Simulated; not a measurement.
We consider CsCl-type CsAu, described by LDA (PAW).

Settings: plane-wave cutoff 520 eV, 8×8×8 k mesh, Fermi–Dirac smearing 0.01 eV, scalar-relativistic PAW data made under PBE.

Computed at the level's own relaxed cell.

Task: Estimate the band gap, direct gap at Γ, equilibrium lattice constant a and bulk modulus that the calculation returns.

Result: 
* **band gap**: 0.69 eV (on the SCF k mesh)
* **direct gap at Γ**: 6.38 eV
* **equilibrium lattice constant a**: 4.045 Å
* **bulk modulus**: 21.1 GPa

Note: the bulk modulus is −V dP/dV from two relaxed cells at ±2 % in volume; the volume lies 14 % below that of the published cell.

Spin–orbit coupling is not included; with these elements it can move the gap by several tenths of an eV or more.

It cost about 19 core-seconds (a rough figure) of CPU time.
